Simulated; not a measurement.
## A relaxation, step by step

CH4N2S, singlet, PBE0-D4/def2-TZVP. Settings:

```yaml
hamiltonian: {xc: pbe0, dispersion: d4}
relax: {f_tol: 0.005, max_steps: 200}
```

Start, a step off a saddle point along its unstable mode:

```xyz
8
angstrom
H -0.1807 -1.2301 1.0296
N -0.0996 -1.0246 -0.6240
C -0.0414 0.0842 0.0233
S 0.1181 1.7371 -0.5360
N -0.1488 -0.2267 1.3362
H -0.4905 -1.0523 -1.5368
H 0.5357 1.3710 -1.7582
H 0.3072 0.3413 2.0660
```

| step | energy less the last (meV) | largest force component (eV/Å) |
| --- | --- | --- |
| 1 | 1178.0 | 2.434 |
| 2 | 681.0 | 2.171 |
| 3 | 240.1 | 1.541 |
| 4 | 61.9 | 0.688 |
| 5 | 18.3 | 0.484 |
| 6 | 4.8 | 0.134 |
| 7 (rejected trial) | 10.0 | 0.499 |
| 8 | 0.6 | 0.064 |
| 9 | 0.3 | 0.036 |
| 10 | 0.1 | 0.041 |
| 11 | 0.0 | 0.026 |
| 12 | 0.0 | 0.005 |

Step 4, positions (Å) and forces (eV/Å):

| atom | x | y | z | Fx | Fy | Fz |
| --- | --- | --- | --- | --- | --- | --- |
| H1 | -0.272 | -1.193 | 1.572 | 0.009 | 0.584 | -0.096 |
| N2 | -0.189 | -1.063 | -0.770 | -0.256 | 0.220 | -0.467 |
| C3 | -0.130 | -0.039 | -0.027 | 0.688 | -0.279 | 0.364 |
| S4 | 0.091 | 1.663 | -0.524 | -0.122 | -0.063 | 0.143 |
| N5 | -0.203 | -0.196 | 1.347 | -0.097 | -0.512 | 0.057 |
| H6 | -0.230 | -0.826 | -1.763 | -0.037 | -0.096 | 0.307 |
| H7 | 0.470 | 1.372 | -1.778 | -0.006 | -0.006 | 0.081 |
| H8 | 0.464 | 0.282 | 1.942 | -0.178 | 0.151 | -0.389 |

Step 5, positions (Å) and forces (eV/Å):

```
atom       x       y       z      Fx      Fy      Fz
  H1  -0.189  -1.190   1.621  -0.033   0.196  -0.067
  N2  -0.235  -1.082  -0.806   0.071   0.092   0.065
  C3  -0.126  -0.080  -0.038  -0.195  -0.396  -0.184
  S4  -0.007   1.645  -0.494   0.344  -0.058  -0.484
  N5  -0.194  -0.220   1.326   0.254  -0.005   0.078
  H6  -0.314  -0.847  -1.789   0.002   0.096   0.122
  H7   0.636   1.394  -1.668  -0.291   0.144   0.449
  H8   0.429   0.380   1.848  -0.151  -0.069   0.020
```

Step 10, positions (Å) and forces (eV/Å):

```tsv
atom	x	y	z	Fx	Fy	Fz
H1	-0.208	-1.189	1.633	0.002	0.016	-0.002
N2	-0.234	-1.085	-0.814	0.020	0.001	-0.021
C3	-0.103	-0.094	-0.039	-0.041	-0.006	0.006
S4	0.072	1.634	-0.483	0.010	0.004	0.007
N5	-0.168	-0.232	1.320	-0.001	-0.022	-0.004
H6	-0.298	-0.818	-1.789	-0.004	-0.006	0.015
H7	0.554	1.392	-1.709	0.004	0.003	-0.006
H8	0.385	0.392	1.881	0.009	0.010	0.004
```

Last step (12):

| atom | x (Å) | y (Å) | z (Å) |
| --- | --- | --- | --- |
| H1 | -0.2057 | -1.1890 | 1.6336 |
| N2 | -0.2329 | -1.0860 | -0.8147 |
| C3 | -0.1056 | -0.0945 | -0.0398 |
| S4 | 0.0710 | 1.6342 | -0.4815 |
| N5 | -0.1689 | -0.2320 | 1.3193 |
| H6 | -0.3000 | -0.8196 | -1.7890 |
| H7 | 0.5571 | 1.3937 | -1.7069 |
| H8 | 0.3852 | 0.3931 | 1.8790 |

The run took about 38 s on 2 CPU threads of an Arm Neoverse V2 (shared host).
